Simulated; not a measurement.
Input (wB97X/def2-TZVPD):

Input:
```yaml
crystal:
  periodic: [false, false, false]
  atoms:
    - {symbol: C, position_ang: [-1.15763358, 0.18572947, -0.08382560]}
    - {symbol: C, position_ang: [0.26570953, 0.10976614, 0.43255772]}
    - {symbol: O, position_ang: [1.18190982, -0.41948426, -0.30987838]}
    - {symbol: H, position_ang: [-1.26477062, 0.80054426, -1.01420470]}
    - {symbol: H, position_ang: [-1.83649037, 0.61388792, 0.66762889]}
    - {symbol: H, position_ang: [-1.53070469, -0.81269531, -0.35385456]}
    - {symbol: H, position_ang: [0.52823145, 0.98116356, 1.08706465]}
basis:
  gaussian:
    orbitals: def2-TZVPD
hamiltonian:
  xc: {name: wB97X}
```

Output:

```
WARN dft: RAYON_NUM_THREADS=1 ignored (pool sized by the plan → 1); use --threads N
Functional definition: wB97X
integrals: 0.06 GiB planned
736 factors; their error is unknown
integrals: 0.09 GiB planned
290 factors; integrals over basis functions are off by at most 2.2e-5 eV
mean field: 0.64 GiB planned
mean field evaluation 1: about -4181.4570 eV, gradient 4.8e1 eV
mean field evaluation 2: about -4178.6542 eV, gradient 6.6e1 eV
mean field evaluation 4: about -4185.7638 eV, gradient 2.1e0 eV
mean field evaluation 8: about -4185.7744 eV, gradient 6.1e-2 eV
mean field evaluation 16: about -4185.7572 eV, gradient 4.2e-4 eV
mean field -4185.75719843 eV, -153.8237398343 hartree, gradient 2.5e-5 eV, S^2 0.000000; 0 other end points of the search recorded, 0 dependent functions left out
reference -4185.75716079 eV, -153.8237384510 hartree; 12, 12 occupied and 138, 138 virtual orbitals, 736 factors
Total energy: -4185.75716079 eV, -153.8237384510 hartree
```
